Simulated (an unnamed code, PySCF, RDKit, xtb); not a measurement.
**Which structure has the formula [C4H2]+?**

Task: start from the formula [C4H2]+ (charge +1, odd number of electrons), draw up candidate structures, narrow them down in stages, and characterise the one that lies lowest at 298.15 K.

The funnel: GFN2-xTB relaxations, single points with a density functional, relaxations at PBE0-D3(BJ)/def2-SVP, harmonic vibrations, and a last energy at a higher level. All values are calculated.

6 further runs of the same task are left out: 6 set aside as unsound or not needed.

**1. Possible bonding patterns**

All bonding patterns within simple valence rules are listed by program: one Lewis structure each, at most two rings and one unusual centre or charged pair. O–O, O–halogen and N–halogen bonds and N–N–N chains are not drawn. That gives 8 candidates.

```
label               SMILES     spin
 c081       [CH]=C=C=[CH+]  doublet
 c105          [C+]#C[C]=C  doublet
 c296       [C+]1=C2C[C]12  doublet
 c490        [C]1=C[C+]=C1  doublet
 c617         [C]#CC=[CH+]  doublet
 c622  [C]1=C2[CH+][C@H]12  doublet
 c699       [CH+]=C1[C]=C1  doublet
 c824      [CH]1c2[cH+]c21  doublet
```

Candidates are built by distance geometry, with a force field where one applies, in up to four conformers (letters a to d). 10 starts with atoms placed at random are added, to find patterns that the rules miss.

**2. Search with GFN2-xTB**

All 18 starts are relaxed the same way. One of them, c622a (enumerated, embedded by distance geometry and MMFF94), in full:

The input, start.xyz:

```xyz
6
c622a
C     -1.881106     0.243333     0.706422
C     -2.182945    -0.518360     1.704983
C     -1.161811    -1.558464     1.416843
C     -1.857327    -1.094576     0.280872
H     -0.136421    -1.400062     1.599093
H     -2.766852    -1.579941    -0.058093
```

Run with:

```sh
$ xtb start.xyz --gfn 2 --opt --chrg 1 --uhf 1
```

Standard output (excerpt; [...] marks lines left out):

```text
* xtb version 6.7.1
[...]
          :  # basis functions                  18          :
[...]
          :  # electrons                        17          :
[...]
          :  Hamiltonian                  GFN2-xTB          :
[...]
          :  net charge                          1          :
          :  unpaired electrons                  1          :
[...]
   *** convergence criteria satisfied after 12 iterations ***
[...]
   *** GEOMETRY OPTIMIZATION CONVERGED AFTER 19 ITERATIONS ***
[...]
   *** convergence criteria satisfied after 3 iterations ***
[...]
         ::                     SUMMARY                     ::
         :::::::::::::::::::::::::::::::::::::::::::::::::::::
         :: total energy              -8.759316899178 Eh    ::
         :: gradient norm              0.000912998376 Eh/a0 ::
         :: HOMO-LUMO gap              3.040561355888 eV    ::
         ::.................................................::
         :: SCC energy                -8.921832945106 Eh    ::
         :: -> isotropic ES            0.149363785112 Eh    ::
         :: -> anisotropic ES         -0.010274136397 Eh    ::
         :: -> anisotropic XC          0.010975408048 Eh    ::
         :: -> dispersion             -0.001796227147 Eh    ::
         :: repulsion energy           0.162516045928 Eh    ::
         :: add. restraining           0.000000000000 Eh    ::
         :: total charge               1.000000000000 e     ::
         :::::::::::::::::::::::::::::::::::::::::::::::::::::
[...]
         9        1.0048           -0.7037376             -19.1497 (HOMO)
        10                         -0.5919990             -16.1091 (LUMO)
[...]
     #   Z          covCN         q      C6AA      α(0)
     1   6          2.694     0.135    25.031     8.188
     2   6          2.706     0.139    24.947     8.175
     3   6          3.619     0.119    19.067     6.297
     4   6          3.631     0.120    18.997     6.275
     5   1          0.925     0.244     0.903     1.486
     6   1          0.925     0.244     0.902     1.485
[...]
     #   Z sym  total        # sym  WBO       # sym  WBO       # sym  WBO
 ---------------------------------------------------------------------------
     1   6      3.267 --     2      1.685     4      1.124     3      0.420
     2   6      3.274 --     1      1.685     3      1.128     4      0.423
     3   6      3.807 --     4      1.357     2      1.128     5      0.896
                             1      0.420
     4   6      3.806 --     3      1.357     1      1.124     6      0.896
                             2      0.423
     5   1      0.941 --     3      0.896
     6   1      0.940 --     4      0.896
 ---------------------------------------------------------------------------
[...]
molecular dipole:
                 x           y           z       tot (Debye)
 q only:       -3.039      -2.150       1.659
   full:       -2.968      -2.355       1.581      10.435
molecular quadrupole (traceless):
[...]
          | TOTAL ENERGY               -8.759316899178 Eh   |
          | GRADIENT NORM               0.000912998376 Eh/α |
          | HOMO-LUMO GAP               3.040561355888 eV   |
           -------------------------------------------------
[...]
```

**3. What the search left**

18 of the 18 relaxations converged; 11 ended on a minimum already found. 7 distinct structures remain:

```
label             start          SMILES after     spin  energy (kcal/mol)           note
 c888  random and drawn      [CH][C][C][CH] ‡  doublet                0.0               
 c330  random and drawn           [C+]#C[C]=C  doublet               44.4               
 c715  random and drawn  [CH]1[C]2[CH][C]12 ‡  doublet               53.3               
c617a  drawn and random          [C]#CC=[CH+]  doublet               66.4               
 c385            random         [C]1=C[C+]=C1  doublet               69.2               
c622a  drawn and random    [C]1[C][CH][CH]1 ‡  doublet               77.1  bonds changed
c296a             drawn        [C+]1=C2C[C]12  doublet               91.4
```

‡ marks the bonded skeleton alone, with all bonds drawn single: no Lewis structure was assigned that passes a check against the bond lengths.

GFN2-xTB has no spin polarisation, so it can't rank spin states and is rough for open shells.

**4. Second filter: single points**

A choice of the minima (the low ones first, few conformers of a pattern, up to a cap) and the lowest that fell apart get a single point at r2SCAN-D4/def2-SVP on the tight-binding geometry, and one at HF/STO-3G for comparison. The first, c888:

The input, input.yaml:

```yaml
crystal:
  periodic: [false, false, false]
  atoms:
    - symbol: C
      position_ang: [-1.211996, -0.507700, -1.874423]
    - symbol: C
      position_ang: [1.314395, -0.514353, 0.958200]
    - symbol: C
      position_ang: [-0.393737, -0.508788, -0.955056]
    - symbol: C
      position_ang: [0.494454, -0.510997, 0.040046]
    - symbol: H
      position_ang: [2.023243, -0.515658, 1.752581]
    - symbol: H
      position_ang: [-1.922279, -0.505423, -2.667598]
basis:
  gaussian:
    orbitals: def2-SVP
total_charge: 1
magnetization:
  spin_polarized: true
  initial_magnetization: 1
hamiltonian:
  xc: r2scan
  dispersion: d4
scf:
  lower_state_search: off
```

Run with:

```sh
$ dft run input.yaml --threads 1 --pin off --max-ram 2610MiB --events-out events.jsonl --progress --plain --runs-dir runs
```

Standard output (excerpt; [...] marks lines left out):

```text
Warning: RAYON_NUM_THREADS=1 ignored (pool sized by the plan → 1); use --threads N
Functional definition: r2SCAN
  name "r2SCAN"
[...]
748 factors; their error is unknown
[...]
mean field -4160.91675623 eV, -152.9108704206 hartree, gradient 1.5e-6 eV, S^2 0.769436; 0 other end points of the search recorded, 0 dependent functions left out
reference -4160.91676360 eV, -152.9108706915 hartree; 13, 12 occupied and 53, 54 virtual orbitals, 748 factors
Total energy: -4160.93443349 eV, -152.9115200483 hartree
Checks for a lower state left out: stability, starts, cluster_reference, orbital_swaps, neighbouring_geometries, increment
```

Run time: 18 s. Hardware: 1 thread of Arm Neoverse V1, shared host.

Relative energies in kcal/mol, each column from its lowest structure that stays in one piece:

```
label                SMILES     spin  GFN2-xTB  HF/STO-3G  r2SCAN-D4/def2-SVP
 c888      [CH][C][C][CH] ‡  doublet       0.0        0.0                 0.0
 c715  [CH]1[C]2[CH][C]12 ‡  doublet      53.3       41.6                20.9
 c330           [C+]#C[C]=C  doublet      44.4       23.7                46.7
c617a          [C]#CC=[CH+]  doublet      66.4       59.2                83.2
```

‡ marks the bonded skeleton alone, with all bonds drawn single: no Lewis structure was assigned that passes a check against the bond lengths.

**5. Refinement at PBE0-D3(BJ)/def2-SVP**

3 candidates are relaxed at PBE0-D3(BJ)/def2-SVP (chosen among the lowest in one piece). The first, c888:

The input, input.yaml:

```yaml
crystal:
  periodic: [false, false, false]
  atoms:
    - {symbol: C, position_ang: [-1.211996, -0.507700, -1.874423]}
    - {symbol: C, position_ang: [1.314395, -0.514353, 0.958200]}
    - {symbol: C, position_ang: [-0.393737, -0.508788, -0.955056]}
    - {symbol: C, position_ang: [0.494454, -0.510997, 0.040046]}
    - {symbol: H, position_ang: [2.023243, -0.515658, 1.752581]}
    - {symbol: H, position_ang: [-1.922279, -0.505423, -2.667598]}
basis:
  gaussian:
    orbitals: def2-SVP
total_charge: 1
magnetization:
  spin_polarized: true
  initial_magnetization: 1
hamiltonian:
  xc: pbe0
  dispersion: d3bj
relax:
  f_tol: 0.003
```

Run with:

```sh
$ dft run input.yaml --threads 1 --pin off --max-ram 2610MiB --events-out events.jsonl --progress --plain --runs-dir runs
```

Standard output (excerpt; [...] marks lines left out):

```text
Warning: RAYON_NUM_THREADS=1 ignored (pool sized by the plan → 1); use --threads N
[...]
Functional definition: PBE0
  name "PBE0"
[...]
768 factors; integrals over basis functions are off by at most 1.3e-4 eV
[...]
mean field -4158.26031857 eV, -152.8132481373 hartree, gradient 3.5e-11 eV, S^2 0.772965; 2 other end points of the search recorded, 0 dependent functions left out
[...]
reference -4158.26033576 eV, -152.8132487691 hartree; 13, 12 occupied and 53, 54 virtual orbitals, 768 factors
relax step   1: F+E_penalty+E_count = -4158.34026924 eV  Δ(F+E_penalty+E_count) = +0.000e0 eV  max|allowed force component| = 6.767e-1 eV/Å  Δτ_max = 0.0000 Å  (822 SCF iters, accepted)
[...]
relax step   4: F+E_penalty+E_count = -4158.36841250 eV  Δ(F+E_penalty+E_count) = -2.739e-6 eV  max|allowed force component| = 4.212e-3 eV/Å  Δτ_max = 0.0001 Å  (282 SCF iters, accepted)
[...]
768 factors; integrals over basis functions are off by at most 1.4e-4 eV
[...]
mean field -4158.28880651 eV, -152.8142950498 hartree, gradient 2.9e-10 eV, S^2 0.774149; 3 other end points of the search recorded, 0 dependent functions left out
[...]
reference -4158.28882367 eV, -152.8142956805 hartree; 13, 12 occupied and 53, 54 virtual orbitals, 768 factors
Total energy: -4158.36843442 eV, -152.8172213216 hartree
Atom 0 at    -1.219533    -0.507214    -1.881089 Å, force    -0.000133     0.000200     0.000112 eV/Å
Atom 1 at     1.320932    -0.513719     0.965638 Å, force    -0.000233    -0.000547     0.000225 eV/Å
Atom 2 at    -0.393184    -0.509280    -0.955021 Å, force     0.000138    -0.000199    -0.000038 eV/Å
Atom 3 at     0.494488    -0.511591     0.039655 Å, force     0.000096     0.000303    -0.000177 eV/Å
Atom 4 at     2.044273    -0.515776     1.776219 Å, force     0.000102     0.000304    -0.000082 eV/Å
Atom 5 at    -1.942895    -0.505338    -2.691652 Å, force     0.000030    -0.000061    -0.000040 eV/Å
Dipole moment:     0.000012    -0.000033    -0.000011 e Å
```

Wall time 6 min (1 thread of Arm Neoverse V1, shared host).

Energy change by step (eV): 0.0000, -0.0273, -0.0281, -0.0281, -0.0281.

After the run. Bond lengths: C1–C3 1.241 Å, C2–C4 1.241 Å, C3–C4 1.333 Å, C2–H5 1.086 Å, C1–H6 1.086 Å. Angles: C1–C3–C4 180.0°, C2–C4–C3 180.0°, C3–C1–H6 180.0°, C4–C2–H5 180.0°.

**6. After refinement**

```
label     spin  r2SCAN-D4/def2-SVP (kcal/mol)  PBE0-D3(BJ)/def2-SVP, relaxed (kcal/mol)   time
 c888  doublet                            0.0                                       0.0  6 min
 c715  doublet                           20.9                                      17.5   19 s
 c330  doublet                           46.7                                      47.8   24 s
```

c888: Bond lengths: C1–C3 1.241 Å, C2–C4 1.241 Å, C3–C4 1.333 Å, C2–H5 1.086 Å, C1–H6 1.086 Å. Angles: C1–C3–C4 180.0°, C2–C4–C3 180.0°, C3–C1–H6 180.0°, C4–C2–H5 180.0°.

c715: Bond lengths: C1–C2 1.552 Å, C1–C3 1.391 Å, C2–C3 1.391 Å, C1–C4 1.391 Å, C2–C4 1.391 Å, C3–H5 1.090 Å, C4–H6 1.090 Å. Some angles: C1–C2–C3 56.1°, C1–C2–C4 56.1°, C3–C2–C4 112.2°, C2–C1–C3 56.1°, C2–C1–C4 56.1°, C3–C1–C4 112.2°, C1–C3–C2 67.8°, C1–C4–C2 67.8°, C1–C3–H5 146.1°, C2–C3–H5 146.1°.

c330: Bond lengths: C1–C2 1.286 Å, C1–C4 1.327 Å, C3–C4 1.235 Å, C2–H5 1.105 Å, C2–H6 1.105 Å. Angles: C2–C1–C4 180.0°, C1–C4–C3 180.0°, C1–C2–H5 120.9°, C1–C2–H6 120.9°, H5–C2–H6 118.3°.

**7. Harmonic analysis of the finalists**

The lowest few in one piece go on as finalists. Harmonic vibrations at PBE0-D3(BJ)/def2-SVP test each finalist and give the zero-point energy and the thermal terms. The first, c888:

The input, input.yaml:

```yaml
crystal:
  periodic: [false, false, false]
  atoms:
    - {symbol: C, position_ang: [0.000000, 0.000000, -1.907738]}
    - {symbol: C, position_ang: [0.000000, 0.000000, 1.907738]}
    - {symbol: C, position_ang: [0.000000, 0.000000, -0.666586]}
    - {symbol: C, position_ang: [0.000000, 0.000000, 0.666586]}
    - {symbol: H, position_ang: [0.000000, 0.000000, 2.994140]}
    - {symbol: H, position_ang: [0.000000, 0.000000, -2.994140]}
basis:
  gaussian: {orbitals: def2-SVP}
total_charge: 1
magnetization: {spin_polarized: true, initial_magnetization: 1}
hamiltonian: {xc: {name: PBE0}, dispersion: d3bj}
scf: {lower_state_search: off}
phonons: {}
```

Run with:

```sh
$ dft run input.yaml --threads 1 --pin off --max-ram 2610MiB --events-out events.jsonl --progress --plain --runs-dir runs
```

Standard output (excerpt; [...] marks lines left out):

```text
Warning: RAYON_NUM_THREADS=1 ignored (pool sized by the plan → 1); use --threads N
[... 2 set-up lines as earlier in the session ...]
[...]
768 factors; integrals over basis functions are off by at most 2.6e-4 eV
[...]
mean field -4158.28880656 eV, -152.8142950517 hartree, gradient 2.7e-6 eV, S^2 0.774149; 0 other end points of the search recorded, 0 dependent functions left out
[...]
reference -4158.28882372 eV, -152.8142956824 hartree; 13, 12 occupied and 53, 54 virtual orbitals, 768 factors
[...]
768 factors; integrals over basis functions are off by at most 2.6e-4 eV
mean field -4158.28878637 eV, -152.8142943097 hartree, gradient 2.5e-6 eV, S^2 0.774150; 0 other end points of the search recorded, 0 dependent functions left out
[...]
reference -4158.28880353 eV, -152.8142949404 hartree; 13, 12 occupied and 53, 54 virtual orbitals, 768 factors
[...]
768 factors; integrals over basis functions are off by at most 2.6e-4 eV
[...]
reference -4158.28869660 eV, -152.8142910106 hartree; 13, 12 occupied and 53, 54 virtual orbitals, 768 factors
Total energy: -4158.36843447 eV, -152.8172213233 hartree
Atom 0 at     0.000000     0.000000    -1.907738 Å, force     0.000000     0.000000    -0.000033 eV/Å
Atom 1 at     0.000000     0.000000     1.907738 Å, force     0.000000    -0.000000     0.000033 eV/Å
Atom 2 at     0.000000     0.000000    -0.666586 Å, force    -0.000000    -0.000000     0.000125 eV/Å
Atom 3 at     0.000000     0.000000     0.666586 Å, force     0.000000     0.000000    -0.000125 eV/Å
Atom 4 at     0.000000     0.000000     2.994140 Å, force    -0.000000    -0.000000     0.000004 eV/Å
Atom 5 at     0.000000     0.000000    -2.994140 Å, force    -0.000000    -0.000000    -0.000004 eV/Å
Dipole moment:     0.000000    -0.000000     0.000000 e Å
Vibrations: 217.11 223.42 492.51 521.91 677.79 683.35 774.68 774.91 972.80 1934.76 2276.85 3378.85 3384.61 cm⁻¹, zero-point energy 1.011310 eV
Checks for a lower state left out: stability, starts, cluster_reference, orbital_swaps, neighbouring_geometries, increment
```

It took 29 s on 1 thread of Arm Neoverse V1, shared host.

**8. Thermal terms of the finalists**

At 298.15 K and 1 atm, ideal gas, rigid rotor and harmonic oscillator:

```
label           SMILES     spin  point group  lowest mode (cm⁻¹)  zero-point (kcal/mol)  G − E (kcal/mol)
 c888   [CH]=C=C=[CH+]  doublet          D∞h                 217                   23.3               8.6
 c715  [CH]1c2[cH+]c21  doublet          D2h                 518                   22.6               7.5
 c330      [C+]#C[C]=C  doublet          C2v                 171                   22.0               5.9
```

**9. Last filter: a higher level**

Single points at CCSD(T)/def2-SVP + MP2/def2-TZVPP - MP2/def2-SVP on the refined geometries decide the order.

c888, CCSD(T)/def2-SVP:

input.yaml, as its differences from that of step 7:

```diff
@@ -10,7 +10,12 @@
 basis:
-  gaussian: {orbitals: def2-SVP}
+  gaussian:
+    orbitals: def2-SVP
+magnetization:
+  spin_polarized: true
+  initial_magnetization: 1
+correlation:
+  method: ccsd_t
+  frozen_orbitals: {H: 0, C: 1}
 total_charge: 1
-magnetization: {spin_polarized: true, initial_magnetization: 1}
-hamiltonian: {xc: {name: PBE0}, dispersion: d3bj}
-scf: {lower_state_search: off}
-phonons: {}
+scf:
+  omitted_lower_state_checks: [cluster_reference]
```

Run with:

```sh
$ dft run input.yaml --threads 1 --pin off --max-ram 2610MiB --events-out events.jsonl --progress --plain --runs-dir runs
```

Standard output (excerpt; [...] marks lines left out):

```text
Warning: RAYON_NUM_THREADS=1 ignored (pool sized by the plan → 1); use --threads N
Functional definition: HF
  name "HF"
[...]
688 factors; integrals over basis functions are off by at most 1.4e-3 eV
[...]
mean field -4137.66442108 eV, -152.0563628649 hartree, gradient 2.3e-6 eV, S^2 1.125544; 7 other end points of the search recorded, 0 dependent functions left out
4 core orbitals not correlated: weight in the atoms' cores, before any rotation towards them, 1.000 or more for the frozen orbitals, at most 0.000 for the correlated occupied ones
reference -4137.66442108 eV, -152.0563628649 hartree; 9, 8 occupied and 53, 54 virtual orbitals, 688 factors
second order -11.75530886 eV of doubles, -0.00000000 eV of singles
cycle   1  -12.15897291 eV  change   -4.0e-1 eV  update   1.3e-1
[...]
cycle  13  -13.08720015 eV  change   -1.1e-5 eV  update   1.1e-5
perturbative correction -0.67621274 eV, -0.0248503597 hartree
Total energy: -4151.42783396 eV, -152.5621589593 hartree
Checks for a lower state left out: cluster_reference
```

Run time: 6 s. Hardware: 1 thread of Arm Neoverse V1, shared host.

**10. c888 at MP2/def2-TZVPP**

The input, input.yaml:

```yaml
crystal:
  periodic: [false, false, false]
  atoms:
    - symbol: C
      position_ang: [0.000000, 0.000000, -1.907738]
    - symbol: C
      position_ang: [0.000000, 0.000000, 1.907738]
    - symbol: C
      position_ang: [0.000000, 0.000000, -0.666586]
    - symbol: C
      position_ang: [0.000000, 0.000000, 0.666586]
    - symbol: H
      position_ang: [0.000000, 0.000000, 2.994140]
    - symbol: H
      position_ang: [0.000000, 0.000000, -2.994140]
basis:
  gaussian:
    orbitals: def2-TZVPP
total_charge: 1
magnetization:
  spin_polarized: true
  initial_magnetization: 1
correlation:
  method: mp2
  frozen_orbitals: {H: 0, C: 1}
```

Run with:

```sh
$ dft run input.yaml --threads 1 --pin off --max-ram 2610MiB --events-out events.jsonl --progress --plain --runs-dir runs
```

Standard output (excerpt; [...] marks lines left out):

```text
Warning: RAYON_NUM_THREADS=1 ignored (pool sized by the plan → 1); use --threads N
[... 2 set-up lines as earlier in the session ...]
[...]
930 factors; integrals over basis functions are off by at most 1.2e-3 eV
[...]
mean field -4142.44114355 eV, -152.2319041779 hartree, gradient 2.5e-6 eV, S^2 1.151441; 7 other end points of the search recorded, 0 dependent functions left out
4 core orbitals not correlated: weight in the atoms' cores, before any rotation towards them, 1.000 or more for the frozen orbitals, at most 0.000 for the correlated occupied ones
reference -4142.44114355 eV, -152.2319041779 hartree; 9, 8 occupied and 139, 140 virtual orbitals, 930 factors
second order -14.06506688 eV of doubles, -0.00000000 eV of singles
Total energy: -4156.50621043 eV, -152.7487858522 hartree
```

It took 13 s on 1 thread of Arm Neoverse V1, shared host.

**11. c715 at CCSD(T)/def2-SVP**

The input, input.yaml:

```yaml
basis:
  gaussian: {orbitals: def2-SVP}
crystal:
  periodic: [false, false, false]
  atoms:
    - {symbol: C, position_ang: [-0.419957, -0.803359, 0.871819]}
    - {symbol: C, position_ang: [0.966434, -0.241808, 0.459440]}
    - {symbol: C, position_ang: [0.005508, -0.678315, -0.446529]}
    - {symbol: C, position_ang: [0.540993, -0.366908, 1.777791]}
    - {symbol: H, position_ang: [-0.247304, -0.825427, -1.496786]}
    - {symbol: H, position_ang: [0.793868, -0.219943, 2.828055]}
total_charge: 1
magnetization: {spin_polarized: true, initial_magnetization: 1}
correlation: {method: ccsd_t, frozen_orbitals: {H: 0, C: 1}}
scf: {omitted_lower_state_checks: [cluster_reference]}
```

Run with:

```sh
$ dft run input.yaml --threads 1 --pin off --max-ram 2610MiB --events-out events.jsonl --progress --plain --runs-dir runs
```

Standard output (excerpt; [...] marks lines left out):

```text
Warning: RAYON_NUM_THREADS=1 ignored (pool sized by the plan → 1); use --threads N
[... 2 set-up lines as earlier in the session ...]
[...]
686 factors; integrals over basis functions are off by at most 1.4e-3 eV
[...]
mean field -4136.51925330 eV, -152.0142787255 hartree, gradient 1.9e-6 eV, S^2 0.825426; 4 other end points of the search recorded, 0 dependent functions left out
4 core orbitals not correlated: weight in the atoms' cores, before any rotation towards them, 1.000 or more for the frozen orbitals, at most 0.000 for the correlated occupied ones
reference -4136.51925330 eV, -152.0142787255 hartree; 9, 8 occupied and 53, 54 virtual orbitals, 686 factors
second order -12.69510281 eV of doubles, -0.00000000 eV of singles
cycle   1  -12.70791568 eV  change   -1.3e-2 eV  update   1.1e-1
[...]
cycle   9  -13.32544852 eV  change    1.4e-5 eV  update   1.4e-5
perturbative correction -0.70606232 eV, -0.0259473115 hartree
Total energy: -4150.55076414 eV, -152.5299272378 hartree
Checks for a lower state left out: cluster_reference
```

It took 4.5 s on 1 thread of Arm Neoverse V1, shared host.

The reference is strongly spin-contaminated for c888 (⟨S²⟩ 1.13), c888 (⟨S²⟩ 1.15), c330 (⟨S²⟩ 1.63), c330 (⟨S²⟩ 1.66), so the correlated energies there are unreliable.

[end of part 1 of 2]
